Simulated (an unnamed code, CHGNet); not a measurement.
For CdCl₂ (R-3m, No. 166), the machine-learned potential CHGNet 0.3.0 (trained on PBE and PBE+U data) gives:

| Item | Result |
|---|---|
| equilibrium lattice constant a | 3.922 Å |
| lattice parameter c | 23.545 Å |

Task: What does HSE06 (unnamed code, PAW) give for the same quantities?

Result: 
- lattice constant a: 3.883 Å (shrinks by 1.0 %)
- lattice parameter c: 19.688 Å (drops by 16 %)

Changes are worked out from the printed values.

Unless a cell is named, each level is at its own relaxed cell (CHGNet 0.3.0 34.85, HSE06 28.57 Å³/atom).

Caveats: CdCl₂ is built of layers held together largely by dispersion, which HSE06 lacks and which the PBE data behind CHGNet lack too, so c is only weakly fixed and comes out too long at both levels; missing dispersion alone doesn't explain CHGNet's far longer c, since HSE06 lacks it too, and the rest points to a miss of the potential itself; the cell moved over 20 % in volume from its start (CHGNet 0.3.0). The unnamed code's density-functional and Hartree–Fock values are scalar-relativistic unless marked +SOC, with PAW data made under PBE.
